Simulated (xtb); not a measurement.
C3H7, charge -1, singlet, at a GFN2-xTB geometry of the parent state (a state made from the parent by changing its charge); xtb with GFN0-xTB.

Input for xtb:
```
$ xtb mol.xyz --gfn 0 --chrg -1 --uhf 0 --json

# file mol.xyz
10

C      1.27144005     0.26136444     0.15051071
C      0.04225942    -0.44571636    -0.26565083
C     -1.30306849     0.06200839     0.07544610
H      2.10200493    -0.43469672     0.27126823
H      1.11603368     0.79614777     1.08683579
H      1.58638881     1.00146502    -0.59840502
H      0.12451508    -1.23313208    -0.99557949
H     -2.02226671    -0.75405806     0.15101738
H     -1.68419844     0.74820840    -0.69376511
H     -1.28626321     0.61012687     1.01679233
```

The log (banner, timings and long lists left out):

```
   ID    Z sym.   atoms
    1    6 C      1-3
    2    1 H      4-10

           -------------------------------------------------
          |                Calculation Setup                |
           -------------------------------------------------

           -------------------------------------------------
          |                 G F N 0 - x T B                 |
           -------------------------------------------------

          ...................................................
          :                      SETUP                      :
          :.................................................:
          :  # basis functions                  26          :
          :  # atomic orbitals                  26          :
          :  # shells                           20          :
          :  # electrons                        20          :
          :  electronic temp.          300.0000000     K    :
          :  accuracy                    1.0000000          :
          :  -> integral cutoff          0.2500000E+02      :
          :  -> integral neglect         0.1000000E-07      :
          ...................................................

         :::::::::::::::::::::::::::::::::::::::::::::::::::::
         ::                     SUMMARY                     ::
         :::::::::::::::::::::::::::::::::::::::::::::::::::::
         :: total energy             -11.595922580716 Eh    ::
         :: gradient norm              0.052828021342 Eh/a0 ::
         :: HOMO-LUMO gap              5.283633151634 eV    ::
         ::.................................................::
         :: H0 energy                -10.664720328972 Eh    ::
         :: repulsion energy           0.168111822950 Eh    ::
         :: electrostat energy        -1.097000108775 Eh    ::
         :: -> Gsolv                   0.000000000000 Eh    ::
         ::    -> Gsasa                0.000000000000 Eh    ::
         ::    -> Gshift               0.000000000000 Eh    ::
         :: dispersion energy         -0.002313965919 Eh    ::
         :: short-range corr.          0.000000000000 Eh    ::
         :: add. restraining           0.000000000000 Eh    ::
         :: total charge              -1.000000000000 e     ::
         :::::::::::::::::::::::::::::::::::::::::::::::::::::

           -------------------------------------------------
          |                Property Printout                |
           -------------------------------------------------

    * Orbital Energies and Occupations

         #    Occupation            Energy/Eh            Energy/eV
      -------------------------------------------------------------
         1        2.0000           -0.6353631             -17.2891
         2        2.0000           -0.6224144             -16.9368
         3        2.0000           -0.5963273             -16.2269
         4        2.0000           -0.5532872             -15.0557
         5        2.0000           -0.5391783             -14.6718
         6        2.0000           -0.5281449             -14.3716
         7        2.0000           -0.5206069             -14.1664
         8        2.0000           -0.4947916             -13.4640
         9        2.0000           -0.4933142             -13.4238
        10        2.0000           -0.3489322              -9.4949 (HOMO)
        11                         -0.1547622              -4.2113 (LUMO)
        12                         -0.1485726              -4.0429
        13                         -0.1120217              -3.0483
        14                         -0.0962137              -2.6181
        15                         -0.0877949              -2.3890
        16                         -0.0834491              -2.2708
        17                         -0.0663224              -1.8047
        18                          0.0613123               1.6684
        19                          0.1344931               3.6597
        20                          0.1709105               4.6507
        21                          0.2150713               5.8524
       ...                                ...                  ...
        26                          0.4298223              11.6961
      -------------------------------------------------------------
                  HL-Gap            0.1941699 Eh            5.2836 eV
             Fermi-level            0.0000000 Eh            0.0000 eV

     #   Z          covCN         q      C6AA      α(0)
     1   6 C        3.751    -0.235    28.241     7.669
     2   6 C        2.882    -0.228    35.952     9.799
     3   6 C        3.751    -0.235    28.241     7.669
     4   1 H        0.924    -0.059     4.318     3.250
     5   1 H        0.925    -0.030     3.644     2.985
     6   1 H        0.923    -0.049     4.060     3.151
     7   1 H        0.926    -0.026     3.561     2.951
     8   1 H        0.924    -0.059     4.318     3.250
     9   1 H        0.923    -0.049     4.060     3.151
    10   1 H        0.925    -0.030     3.644     2.985

 Mol. C6AA /au·bohr⁶  :        929.017715
 Mol. C8AA /au·bohr⁸  :      18915.687187
 Mol. α(0) /au        :         46.859772

Wiberg/Mayer (AO) data.
largest (>0.10) Wiberg bond orders for each atom

 ---------------------------------------------------------------------------
     #   Z sym  total        # sym  WBO       # sym  WBO       # sym  WBO
 ---------------------------------------------------------------------------
     1   6 C    3.980 --     2 C    1.039     4 H    0.979     5 H    0.977
                             6 H    0.971
     2   6 C    3.140 --     1 C    1.039     3 C    1.039     7 H    0.982
     3   6 C    3.980 --     2 C    1.039     8 H    0.979    10 H    0.977
                             9 H    0.971
     4   1 H    0.992 --     1 C    0.979
     5   1 H    0.984 --     1 C    0.977
     6   1 H    0.999 --     1 C    0.971
     7   1 H    0.988 --     2 C    0.982
     8   1 H    0.992 --     3 C    0.979
     9   1 H    0.999 --     3 C    0.971
    10   1 H    0.984 --     3 C    0.977
 ---------------------------------------------------------------------------

Topologies differ in total number of bonds
Writing topology from bond orders to xtbtopo.mol

 dipole moment from electron density (au)
     X       Y       Z
  -0.0760   0.8132   0.4476  total (Debye):    2.367

           -------------------------------------------------
          | TOTAL ENERGY              -11.595922580716 Eh   |
          | GRADIENT NORM               0.052828021342 Eh/α |
          | HOMO-LUMO GAP               5.283633151634 eV   |
           -------------------------------------------------

normal termination of xtb
```
